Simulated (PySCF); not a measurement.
**Dipole moment and polarisability of `Clc1cccs1`**

Compound: C₄H₃ClS.
Cartesian coordinates in Å at the GFN2-xTB level; atoms count from 1:
```xyz
9
C4H3ClS angstrom
Cl     2.938    0.414    0.207
C      1.235    0.308    0.093
C      0.494   -0.825   -0.024
C     -0.891   -0.547   -0.092
C     -1.168    0.778   -0.028
S      0.254    1.737    0.120
H      0.917   -1.811   -0.058
H     -1.642   -1.310   -0.187
H     -2.123    1.262   -0.058
```

Level: CAM-B3LYP/def2-SVPD (PySCF), static field, nuclei fixed, core orbitals frozen in the response. The polarisability tensor in these axes (au):

```
x   95.81  1.17  2.98
y    1.17 80.87  2.02
z    2.98  2.02 49.77
```

Q: Diagonalise the tensor; give its mean and Δα, where Δα² is half the sum of the squared differences of the eigenvalues.

A: Principal values 49.46, 80.88 and 96.11 au; mean 75.48 au = 11.19 Å³ = 12.45 × 10⁻⁴⁰ C²·m²/J; Δα = 41.21 au (55 % of the mean).

Q: What is the dipole moment, and where does it point?

A: (-1.59, -0.59, -0.14) D, 1.70 D in size, pointing from the negative to the positive side. Measured along this direction, the outermost atoms are Cl1 at the negative end and H8 at the positive end.

Q: What molar refraction does this α imply?

A: Lorentz–Lorenz: R = (4π/3)N_A α = 2.5225 cm³/(mol·Å³) × 11.19 Å³ = 28.2 cm³/mol, in the limit of long wavelengths.

Q: In TDDFT the mean static polarisability is Σ f/ω² over all singlet excitations (ω in hartree). How much of it do the 8 lowest give? Their energies (eV) and oscillator strengths: 5.44, 0.1391; 5.93, 0.0001; 5.94, 0.0892; 6.26, 0.0001; 6.31, 0.0002; 6.59, 0.0059; 7.26, 0.0000; 7.33, 0.0037.

A: They add up to 5.51 au, 7.3 % of the 75.48 au; the largest single term is 3.48 au, from the state at 5.44 eV. Terms in order: 3.48, 0.00, 1.87, 0.00, 0.00, 0.10, 0.00, 0.05 au. Higher excitations give the rest. The strengths listed sum to 0.238.

Q: In a dilute gas of rigid molecules at 298 K, how does the orientational term μ²/3kT compare with the electronic polarisability?

A: In Gaussian units μ²/3kT = 23.47 Å³ against 11.19 Å³, a ratio of 2.10; the Debye molar polarisation (4π/3)N_A(α + μ²/3kT) is 87.4 cm³/mol, leaving out the vibrational part.

Q: Give the eigenvalues of the traceless quadrupole moment Θ = ½Σq(3rr − r²1), origin at the centre of nuclear charge.

A: -6.44, 2.79, 3.65 D·Å. The values depend on the origin, since the dipole doesn't vanish. The electronic extent ⟨r²⟩ about the same centre is 790 bohr², a root-mean-square distance of 1.92 Å for the 60 electrons.

Q: Rayleigh depolarisation ratio (linearly polarised light, static tensor)?

A: ρ = 3Δα²/(45ᾱ² + 4Δα²) = 5093.9/(256392 + 6791.9) = 0.0194.

Isolated species at its GFN2-xTB geometry, gas phase.

These values come from a run that also computed excited states. Time: 17 s. Hardware: one thread of an Arm Neoverse V1 (shared host).
